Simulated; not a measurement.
Job for the program: R-RI-MP2/aug-cc-pVTZ on C2H6 (SMILES CC). Files ending in .json are basis or fitting sets from the Basis Set Exchange.

Input:
```yaml
crystal:
  periodic: [false, false, false]
  atoms:
    - {symbol: C, position_ang: [-0.32389045, 0.76152648, 0.02995093]}
    - {symbol: C, position_ang: [0.17250439, -0.68025569, -0.03513193]}
    - {symbol: H, position_ang: [-1.38508647, 0.82556823, -0.22077932]}
    - {symbol: H, position_ang: [0.21784977, 1.39717296, -0.67362249]}
    - {symbol: H, position_ang: [-0.18876006, 1.17461843, 1.03010020]}
    - {symbol: H, position_ang: [-0.37524208, -1.31987335, 0.66023688]}
    - {symbol: H, position_ang: [1.23129391, -0.74609672, 0.22391188]}
    - {symbol: H, position_ang: [0.05062839, -1.10329221, -1.03455325]}
basis:
  gaussian:
    orbitals: aug-cc-pVTZ
    fitting: {mean_field: def2-universal-JKFIT, correlation: aug-cc-pVTZ-RIFIT.json}
magnetization: {spin_polarized: false}
correlation: {method: mp2, electrons: outside_noble_gas}
scf: {lower_state_search: off}
```

It printed:

```
WARN dft: RAYON_NUM_THREADS=1 ignored (pool sized by the plan → 1); use --threads N
Functional definition: HF
these checks for a lower state are left out or cut short: stability, starts, cluster_reference, orbital_swaps, neighbouring_geometries, increment
integrals: 0.16 GiB planned
258 factors; integrals over basis functions are off by at most 9.5e-1 eV
mean field: 0.28 GiB planned
mean field evaluation 1: about -2154.3447 eV, gradient 3.1e1 eV
mean field evaluation 2: about -2156.3507 eV, gradient 1.3e1 eV
mean field evaluation 4: about -2156.7799 eV, gradient 2.8e-1 eV
mean field evaluation 8: about -2156.7804 eV, gradient 2.9e-6 eV
mean field -2156.78040479 eV, -79.2602179578 hartree, gradient 2.9e-6 eV, S^2 0.000000; 0 other end points of the search recorded, 0 dependent functions left out
2 core orbitals not correlated
488 factors; their error is unknown
reference -2156.78040479 eV, -79.2602179578 hartree; 7, 7 occupied and 221, 221 virtual orbitals, 488 factors
second order -10.20415193 eV of doubles, -0.00000000 eV of singles
Total energy: -2166.98455672 eV, -79.6352136246 hartree
Checks for a lower state left out: stability, starts, cluster_reference, orbital_swaps, neighbouring_geometries, increment
```

Self-consistency was reached.

Cost: very roughly 1.1 core-seconds.
